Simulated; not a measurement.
A run for the program: R-HF/def2-TZVPP on H2S (SMILES S).

Input:
```yaml
crystal:
  periodic: [false, false, false]
  atoms:
    - {symbol: S, position_ang: [-0.00036763, 0.10310938, 0.00000000]}
    - {symbol: H, position_ang: [-0.96730834, -0.82833442, 0.00000000]}
    - {symbol: H, position_ang: [0.97319039, -0.82141573, 0.00000000]}
basis:
  gaussian:
    orbitals: def2-TZVPP
hamiltonian:
  xc: {name: HF}
accuracy: high
relax: {f_tol: 0.0005, max_steps: 60}
scf: {lower_state_search: off}
output: {forces: true}
```

Program output:

```
WARN dft: RAYON_NUM_THREADS=2 ignored (pool sized by the plan → 2); use --threads N
Functional definition: HF
these checks for a lower state are left out or cut short: stability, starts, cluster_reference, orbital_swaps, neighbouring_geometries, increment
integrals: 0.05 GiB planned
1158 factors; integrals over basis functions are off by at most 2.1e-9 eV
mean field: 0.13 GiB planned
mean field evaluation 1: about -10848.8169 eV, gradient 1.1e1 eV
mean field evaluation 2: about -10848.8170 eV, gradient 1.1e1 eV
mean field evaluation 4: about -10849.3735 eV, gradient 1.4e0 eV
mean field evaluation 8: about -10849.3874 eV, gradient 1.6e-5 eV
mean field -10849.38738378 eV, -398.7076323752 hartree, gradient 1.9e-8 eV, S^2 0.000000; 0 other end points of the search recorded, 0 dependent functions left out
the calculation of the forces begins
reference -10849.38738378 eV, -398.7076323752 hartree; 9, 9 occupied and 61, 61 virtual orbitals, 1158 factors
relax step   1: F+E_penalty+E_count = -10849.38738378 eV  Δ(F+E_penalty+E_count) = +0.000e0 eV  max|allowed force component| = 7.448e-1 eV/Å  Δτ_max = 0.0000 Å  (23 SCF iters, accepted)
these checks for a lower state are left out or cut short: stability, starts, cluster_reference, orbital_swaps, neighbouring_geometries, increment
integrals: 0.05 GiB planned
1158 factors; integrals over basis functions are off by at most 2.1e-9 eV
mean field: 0.13 GiB planned
mean field evaluation 16: about -10849.3950 eV, gradient 2.4e-3 eV
mean field -10849.39499249 eV, -398.7079119898 hartree, gradient 1.4e-8 eV, S^2 0.000000; 0 other end points of the search recorded, 0 dependent functions left out
the calculation of the forces begins
reference -10849.39499249 eV, -398.7079119898 hartree; 9, 9 occupied and 61, 61 virtual orbitals, 1158 factors
relax step   2: F+E_penalty+E_count = -10849.39499249 eV  Δ(F+E_penalty+E_count) = -7.609e-3 eV  max|allowed force component| = 1.904e-1 eV/Å  Δτ_max = 0.0154 Å  (27 SCF iters, accepted)
these checks for a lower state are left out or cut short: stability, starts, cluster_reference, orbital_swaps, neighbouring_geometries, increment
integrals: 0.05 GiB planned
1158 factors; integrals over basis functions are off by at most 2.1e-9 eV
mean field: 0.13 GiB planned
mean field evaluation 32: about -10849.3961 eV, gradient 1.4e-8 eV
mean field -10849.39612895 eV, -398.7079537542 hartree, gradient 1.4e-8 eV, S^2 0.000000; 0 other end points of the search recorded, 0 dependent functions left out
the calculation of the forces begins
reference -10849.39612895 eV, -398.7079537542 hartree; 9, 9 occupied and 61, 61 virtual orbitals, 1158 factors
relax step   3: F+E_penalty+E_count = -10849.39612895 eV  Δ(F+E_penalty+E_count) = -1.136e-3 eV  max|allowed force component| = 1.420e-2 eV/Å  Δτ_max = 0.0077 Å  (27 SCF iters, accepted)
these checks for a lower state are left out or cut short: stability, starts, cluster_reference, orbital_swaps, neighbouring_geometries, increment
integrals: 0.05 GiB planned
1158 factors; integrals over basis functions are off by at most 2.1e-9 eV
mean field: 0.13 GiB planned
mean field -10849.39613523 eV, -398.7079539848 hartree, gradient 9.5e-8 eV, S^2 0.000000; 0 other end points of the search recorded, 0 dependent functions left out
the calculation of the forces begins
reference -10849.39613523 eV, -398.7079539848 hartree; 9, 9 occupied and 61, 61 virtual orbitals, 1158 factors
relax step   4: F+E_penalty+E_count = -10849.39613523 eV  Δ(F+E_penalty+E_count) = -6.272e-6 eV  max|allowed force component| = 1.272e-4 eV/Å  Δτ_max = 0.0005 Å  (15 SCF iters, accepted)
Total energy: -10849.39613523 eV, -398.7079539848 hartree
Atom 0 at    -0.000311     0.087111     0.000000 Å, force     0.000000    -0.000127     0.000000 eV/Å
Atom 1 at    -0.968376    -0.820339    -0.000000 Å, force     0.000010     0.000064    -0.000000 eV/Å
Atom 2 at     0.974201    -0.813413    -0.000000 Å, force    -0.000010     0.000064    -0.000000 eV/Å
Dipole moment:     0.000849    -0.238164     0.000000 e Å
Checks for a lower state left out: stability, starts, cluster_reference, orbital_swaps, neighbouring_geometries, increment
```

Self-consistency was reached.

Cost: about 3 core-seconds (a rough figure).
